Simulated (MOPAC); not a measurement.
MOPAC input (PM7):

```
PM7 FORCE THERMO(298,298) PRECISE LET CHARGE=1 GEO-OK AUX(PRECISION=9) THREADS=1
HF2O

F    -0.03182997 1    1.10676458 1   -0.33776822 1
O     0.21931584 1   -0.00311419 1    0.58831241 1
F    -0.08370250 1   -1.10635664 1   -0.33015420 1
H    -0.66494435 1    0.01973891 1    1.20718418 1
```

### Question
Which zero-point energy does it print?

### Answer
10.32 kcal/mol, from the harmonic wavenumbers of PM7.
